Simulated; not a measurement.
Mulliken charges of C₂H₂ClNO, SMILES `N=C(Cl)C=O` from r2SCAN/def2-TZVPP (PBE0-D4/def2-TZVP geometry).

```
atom   x (Å)   y (Å)   z (Å)  charge (e)
  N1  -0.829   0.990   0.523      -0.234
  C2  -0.020   0.045   0.378       0.114
 Cl3   0.789  -0.820   1.644      -0.068
  C4   0.304  -0.408  -1.022       0.169
  O5   1.057  -1.295  -1.286      -0.238
  H6  -0.995   1.236   1.497       0.179
  H7  -0.244   0.183  -1.779       0.079
```

Problem. By hand: the dipole of these point charges (1 e Å = 4.8032 D).

Solution. Σ q r = (-0.260, 0.304, 0.070) e Å, of length 0.406 e Å = 1.95 D.

Problem. How does the dipole of the full density compare? (Best estimate.)

Solution. Computed: (-0.225, 0.272, 0.211) e Å, 1.98 D; the point charges give 0.98 times that, at 21° from its direction.

Point charges leave out the atoms' own dipoles, such as those of lone pairs, and Mulliken's split depends on the basis, so the two needn't agree.

Wall-clock times of runs on this molecule (7 atoms): PBE0-D4/def2-TZVPP single point, 3.1 s; PBE0-D4/def2-TZVP relaxation, 40 s; PBE0-D4/def2-TZVP vibrational analysis, 1.8 min. They ran on 2 threads of Arm Neoverse V1. The hosts were shared with other jobs. The program was a development build.
